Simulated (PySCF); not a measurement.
Constitutional and geometric isomers with formula C4H8. Isolated molecules, 0 K electronic values unless said otherwise. One relaxed conformer stands for each flexible species; it need not be the lowest. Strings in code marks are SMILES.

The S1–T1 gap (TDA) from two functionals at the same geometries (CAM-B3LYP-D3(BJ)/def2-TZVP), both in PySCF: PBE-D3(BJ)/def2-TZVP and TPSSh-D3(BJ)/def2-TZVP. Excitations are Tamm–Dancoff values on a coarser integration grid. The basis has no diffuse functions, so Rydberg states are missing or too high.

| species | TPSSh-D3(BJ)/def2-TZVP (eV) |
|---|---|
| `CC1CC1` | 0.21 |
| `C=CCC` (C–C–C–C torsion 120°) | 2.99 |
| `C(C)(=C)C` | 2.55 |
| `C/C=C/C` | 2.79 |
| `C(=C/C)/C` | 2.47 |
| `C1CCC1` | 0.23 |

Q: What does PBE-D3(BJ)/def2-TZVP give for each?

A: 
- `CC1CC1`: 0.19
- `C=CCC` (C–C–C–C torsion 120°): 2.43
- `C(C)(=C)C`: 1.99
- `C/C=C/C`: 2.26
- `C(=C/C)/C`: 1.92
- `C1CCC1`: 0.22
Over these rows, drawn at random from the members with no instability flagged (it was tested for open shells, ions and some series alone), PBE minus TPSSh-D3(BJ): mean -0.37 eV, from -0.56 eV to -0.02 eV.
